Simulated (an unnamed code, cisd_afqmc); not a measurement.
Species: CH2N, charge 0, doublet. CH2N (SMILES [N]=C, doublet).
wB97X-D3(BJ)/def2-SVP geometry:
```
C
N 1 1.2442
H 1 1.1089 2 121.53
H 1 1.1089 3 116.94 2 180.00
```
Charge 0, spin multiplicity 2.

Total energies in cc-pVTZ, 11 correlated electrons, 2 frozen orbitals. Radicals and triplets start from unrestricted determinants; spin-orbit coupling is neglected. Correlated methods leave the cores frozen. No relativity. The Monte Carlo rows (phaseless AFQMC, CISD trial, step 0.005/hartree) carry one-sigma bars that omit the constraint's bias. Outlying blocks are dropped, and bars are widened where a walk drifts. Over all cases where full CI ran beside it in this data, AFQMC minus full CI had a median of +0.1 mEh and passed +0.4 mEh in a tenth of the cases. The UHF reference of CH2N (C=[N], doublet) is spin-contaminated (<S^2> up to 0.20 over the pure value in the sets run).

```tsv
method	program	energy (Eh)	minus AFQMC/CISD (mEh)
HF	unnamed code	-93.46545	358.4 ± 0.2
MP2	unnamed code	-93.77437	49.5 ± 0.2
CCSD	unnamed code	-93.80782	16.1 ± 0.2
CCSD(T)	unnamed code	-93.82261	1.3 ± 0.2
AFQMC/CISD	cisd_afqmc	-93.8239 ± 0.0002	0.0
```

The unnamed code is a quantum-chemistry and plane-wave program.
